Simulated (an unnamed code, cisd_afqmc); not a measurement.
Species: CH$_{2}$, charge 0, triplet. CH2 (SMILES [CH2], triplet).
B3LYP-D3(BJ)/def2-TZVP minimum from the unnamed code:
```
C
H 1 1.0782
H 1 1.0782 2 135.03
```
Charge 0, spin multiplicity 3.

Atomisation energy term by term, kcal/mol (programs: unnamed code, cisd_afqmc). Radicals and triplets start from unrestricted determinants; spin-orbit coupling is neglected. Correlated methods leave the cores frozen. Rows without X2C or -DK are non-relativistic. AFQMC/CISD: phaseless, guided by CISD from CCSD amplitudes; bars are statistical, one sigma. Outlying blocks are dropped, and bars are widened where a walk drifts. Over all cases where full CI ran beside it in this data, AFQMC minus full CI had a median of +0.1 mEh and passed +0.4 mEh in a tenth of the cases. CBS(X,Y): correlation extrapolated as X^-3, Hartree-Fock from the larger set (Q,5: extrapolated as (X+1)exp(-9√X)). A bracket is a step between two methods taken in the basis named. '+ core + X2C': CCSD(T) terms for core correlation (cc-pwCVTZ) and scalar relativity (cc-pVTZ-DK). Full CI freezes restricted core orbitals, also for open shells; the composite that ends in it estimates full CI at the basis-set limit. For partners of very few electrons the exact lower level stands in for a higher one.

```
term                                                basis  kcal/mol
-----------------------  --------------------------------  --------
Hartree-Fock                         CBS(cc-pVQZ,cc-pV5Z)    155.02
CCSD correlation                     CBS(cc-pVQZ,cc-pV5Z)     33.91
(T)                                  CBS(cc-pVQZ,cc-pV5Z)      1.00
CCSDT(Q) - CCSD(T)                                cc-pVQZ      0.04
FCI - CCSDT(Q)                                    cc-pVDZ      0.01
core correlation                                cc-pwCVTZ      0.74
scalar relativity                         X2C, cc-pVTZ-DK     -0.15
minus zero-point energy  B3LYP-D3(BJ)/def2-TZVP, harmonic    -10.79
sum: D0                                                       179.8
```

The step beyond CCSD(T) by other levels: FCI in cc-pVDZ 0.08; CCSDTQ in cc-pVDZ 0.07; AFQMC/CISD in cc-pVDZ 0.10 ± 0.08; CCSDT(Q) in cc-pVDZ 0.07; AFQMC/CISD in cc-pVTZ 0.33 ± 0.08; CCSDT(Q) in cc-pVTZ 0.04 kcal/mol.
